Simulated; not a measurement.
Input file for the program: R-r2SCAN/def2-TZVPPD on CH3F (SMILES CF) with ghost functions. Files ending in .json are basis or fitting sets from the Basis Set Exchange.

Input:
```yaml
crystal:
  periodic: [false, false, false]
  atoms:
    - {symbol: C, position_ang: [0.06367359, -0.46704973, 3.84139170]}
    - {symbol: F, position_ang: [1.04058669, -0.38204433, 2.84936005]}
    - {symbol: H, position_ang: [-0.91534085, -0.39930966, 3.36822254]}
    - {symbol: H, position_ang: [0.17438524, -1.42231349, 4.35483831]}
    - {symbol: H, position_ang: [0.20761282, 0.35738842, 4.54002661]}
basis:
  gaussian:
    orbitals: def2-TZVPPD.json
    ghost_atoms:
      - {symbol: O, position_ang: [1.13825038, -0.00233476, -0.24024359]}
      - {symbol: C, position_ang: [0.08025441, -0.03368116, 0.23001031]}
      - {symbol: O, position_ang: [-0.99127131, -0.06134121, 0.67618702]}
hamiltonian:
  xc: {name: r2SCAN}
scf: {lower_state_search: off}
```

The log:

```
WARN dft: RAYON_NUM_THREADS=1 ignored (pool sized by the plan → 1); use --threads N
Functional definition: r2SCAN
these checks for a lower state are left out or cut short: stability, starts, cluster_reference, orbital_swaps, neighbouring_geometries, increment
integrals: 0.14 GiB planned
1068 factors; their error is unknown
mean field: 1.11 GiB planned
mean field evaluation 1: about -3799.4050 eV, gradient 3.7e1 eV
mean field evaluation 2: about -3798.5910 eV, gradient 4.2e1 eV
mean field evaluation 4: about -3802.3549 eV, gradient 2.3e0 eV
mean field evaluation 8: about -3802.3450 eV, gradient 4.4e-2 eV
mean field -3802.34496924 eV, -139.7336002975 hartree, gradient 6.7e-6 eV, S^2 0.000000; 0 other end points of the search recorded, 0 dependent functions left out
reference -3802.34498159 eV, -139.7336007513 hartree; 9, 9 occupied and 236, 236 virtual orbitals, 1068 factors
Total energy: -3802.34498159 eV, -139.7336007513 hartree
Checks for a lower state left out: stability, starts, cluster_reference, orbital_swaps, neighbouring_geometries, increment
```

Self-consistency was reached.

Cost: roughly 1.9 core-seconds.
